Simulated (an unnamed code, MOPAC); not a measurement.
Species: HS, net charge 0, doublet state. SMILES: [SH]
Geometry: optimised at B3LYP-D3(BJ)/def2-TZVP (unnamed code).

Wanted: vertical ionisation energy to the triplet, in eV. Conventions: 6-31G* and kin with 6d, 5d where marked; each state is the SCF solution reached for its charge and spin; valence correlation only; no spin-orbit coupling; open shells spin-unrestricted; non-relativistic. Basis-set limits of correlation are two-point, X^-3; Hartree-Fock from the larger set. Ab initio and DFT rows: single points at B3LYP-D3(BJ) geometries (unnamed code). Semi-empirical rows: differences of heats of formation at the shared geometry for vertical values.

| species | coefficient | E at B3LYP/6-31G* (unnamed code), Eh | E at PBE0/def2-TZVPD (unnamed code), Eh | heat of formation at PM6 (MOPAC), kcal/mol |
|---|---|---|---|---|
| charge 1, triplet | +1 | -398.35746 | -398.23262 | 240.78 |
| charge 0, doublet | -1 | -398.74000 | -398.61332 | 32.05 |

Coupled cluster (unnamed code) is a level with limits of its own, used here on species with T1 under 0.025 (0.045 for open shells) and stable references: CCSD(T)/CBS(aug-cc-pV(T+d)Z,aug-cc-pV(Q+d)Z). Value to compare with, CCSD(T)/CBS(aug-cc-pV(T+d)Z,aug-cc-pV(Q+d)Z) (unnamed code): 10.42 eV. 1 Eh = 27.2114 eV and 1 eV = 23.0605 kcal/mol.

**Question.** Work the quantity out at each level, and compare with CCSD(T)/CBS(aug-cc-pV(T+d)Z,aug-cc-pV(Q+d)Z) (unnamed code).

**Answer.** 
- B3LYP/6-31G*: the sum of coefficient times E is 0.38254 Eh, or 10.409 eV. Result: 10.41 eV. Its difference against CCSD(T)/CBS(aug-cc-pV(T+d)Z,aug-cc-pV(Q+d)Z) (unnamed code) is -0.01 eV.
- PBE0/def2-TZVPD: the sum of coefficient times E is 0.38070 Eh, or 10.359 eV. Result: 10.36 eV. Its difference against CCSD(T)/CBS(aug-cc-pV(T+d)Z,aug-cc-pV(Q+d)Z) (unnamed code) is -0.06 eV.
- PM6: the sum of coefficient times heat of formation is 208.73 kcal/mol, or 9.05 eV. Its difference against CCSD(T)/CBS(aug-cc-pV(T+d)Z,aug-cc-pV(Q+d)Z) (unnamed code) is -1.37 eV. The PM6 solution for the cation is strongly spin-contaminated (S² of 2.41, against 2 for a pure triplet), so this value isn't that of a clean triplet.
